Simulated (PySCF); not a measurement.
This PySCF input asks for the NMR shieldings of SMILES CCC[NH2+]C, [C4H12N]+; the geometry comes from GFN2-xTB.

```python
import basis_set_exchange as bse
import numpy as np
from pyscf import gto, dft
from pyscf.prop import nmr

atoms = """
C     2.506606    0.169978    0.185144
C     1.206837   -0.628952    0.193601
C     0.009693    0.308233    0.080324
N    -1.273680   -0.448657    0.088316
C    -2.473923    0.404905   -0.017185
H     2.538665    0.861910    1.022182
H     3.355450   -0.501421    0.266544
H     2.608006    0.735564   -0.736945
H     1.146183   -1.201550    1.121403
H     1.211224   -1.330946   -0.642741
H     0.066046    0.880431   -0.847419
H     0.000006    1.009230    0.916890
H    -1.259765   -1.118884   -0.691203
H    -1.318885   -0.998207    0.955991
H    -2.444946    0.972599   -0.945263
H    -3.376156   -0.203271   -0.005062
H    -2.508359    1.101068    0.818627
"""
names = dict.fromkeys(["C", "N", "H"], "pcSseg-1")
basis = {el: gto.basis.parse(bse.get_basis(n, elements=[el], fmt="nwchem")) for el, n in names.items()}
mol = gto.M(atom=atoms, basis=basis, charge=1, verbose=0)
mf = dft.RKS(mol, xc="PBE0")
mf.grids.level = 2
mf.grids.alignment = dft.numint.BLKSIZE   # the property module wants whole blocks of grid points
mf.conv_tol = 1e-9
mf.kernel()

calc = nmr.RKS(mf)   # GIAO
C = mf.mo_coeff
Co = C[:, mf.mo_occ > 0]
resp = mf.gen_response(singlet=True, hermi=2)
def vind(x):   # induced exchange potential for any number of trial vectors
    d = np.einsum("pi,xij,qj->xpq", C, 2 * x.reshape(-1, C.shape[1], Co.shape[1]), Co, optimize=True)
    return np.einsum("xpq,pi,qj->xij", resp(d - d.transpose(0, 2, 1)), C, Co, optimize=True).ravel()
mo1, _ = nmr.rhf.solve_mo1(calc, with_cphf=vind)
sigma = calc.kernel(mo1)
for i, s in enumerate(sigma):   # ppm
    w = np.linalg.eigvalsh((s + s.T) / 2)
    print("%2d %-2s iso %8.1f  s11 %8.1f  s22 %8.1f  s33 %8.1f" % (i, mol.atom_pure_symbol(i), w.mean(), *w))
```

Task: What does it print?

Result: 
```
 0 C  iso    175.0  s11    166.8  s22    169.1  s33    189.0
 1 C  iso    160.1  s11    143.7  s22    164.2  s33    172.4
 2 C  iso    128.3  s11     91.7  s22    124.6  s33    168.7
 3 N  iso    196.6  s11    184.5  s22    192.3  s33    213.0
 4 C  iso    149.3  s11    125.4  s22    132.6  s33    190.0
 5 H  iso     30.5  s11     25.8  s22     28.5  s33     37.1
 6 H  iso     29.7  s11     24.9  s22     26.7  s33     37.6
 7 H  iso     30.5  s11     25.8  s22     28.5  s33     37.1
 8 H  iso     29.9  s11     25.0  s22     29.5  s33     35.1
 9 H  iso     29.9  s11     25.0  s22     29.5  s33     35.1
10 H  iso     28.5  s11     23.9  s22     29.6  s33     31.9
11 H  iso     28.5  s11     23.9  s22     29.6  s33     31.9
12 H  iso     27.2  s11     20.2  s22     25.6  s33     35.8
13 H  iso     27.2  s11     20.2  s22     25.6  s33     35.8
14 H  iso     28.4  s11     24.2  s22     26.4  s33     34.6
15 H  iso     28.2  s11     23.6  s22     25.4  s33     35.7
16 H  iso     28.4  s11     24.2  s22     26.4  s33     34.6
```

These numbers come from an equivalent density-fitted implementation of the same equations, which agrees with the script to about 0.01 ppm for H and up to a few tenths of a ppm for heavy atoms, so last digits may differ.

Task: Turn these shieldings into chemical shifts. References, each an isolated molecule treated in the same way: TMS for ¹³C (σref 186.93) and ¹H (σref 31.72); NH3 for ¹⁵N (σref 267.73).

Result: Averaging equivalent atoms: C 2: 58.6; C 4: 37.6; C 1: 26.8; C 0: 12.0; N 3: 71.1; H 12/13: 4.52; H 14/15/16: 3.39; H 10/11: 3.24; H 8/9: 1.84; H 5/6/7: 1.50 ppm. Experimental scales use liquid or dissolved standards, which lie at an offset from isolated NH3 (liquid NH3: subtract about 20 ppm).

Size and cost of the density-fitted run: 145 basis functions, 13 s wall time on 1 thread of an Arm Neoverse V2, shared host; peak memory 0.71 GiB.
